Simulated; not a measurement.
Input file:

```yaml
crystal:
  periodic: [false, false, false]
  atoms:
    - {symbol: Al, position_ang: [0.000555, -0.146147, 1.315164]}
    - {symbol: Al, position_ang: [-0.000278, 0.144719, -1.312767]}
    - {symbol: H, position_ang: [0.047686, 1.194423, 2.235525]}
    - {symbol: H, position_ang: [-0.055091, -1.156188, -2.299705]}
basis:
  gaussian: {orbitals: "6-31G*"}
correlation: {method: sc_nevpt2, electrons: outside_noble_gas, active_space: {window: {electrons: 2, orbitals: 2}, states: [{multiplicity: 1, weights: [1, 1]}], root: 5}}
```

```sh
$ dft run in.yaml --threads 1 --pin off --events-out ev --progress --plain --max-ram 2393MiB
```

(1) How does this run end?

## Answers

(1) Refused. The input was made wrong on purpose (root beyond the states), so the run isn't a sound calculation of what was asked.
```
Error: the active space averages no state 5, counted from zero
```

The calculation behind this (4 atoms in its input) lasted 0.03 s of wall time on one thread of Intel Xeon at 2.5 GHz. The host was shared, so the time is rough. The program was a development build.
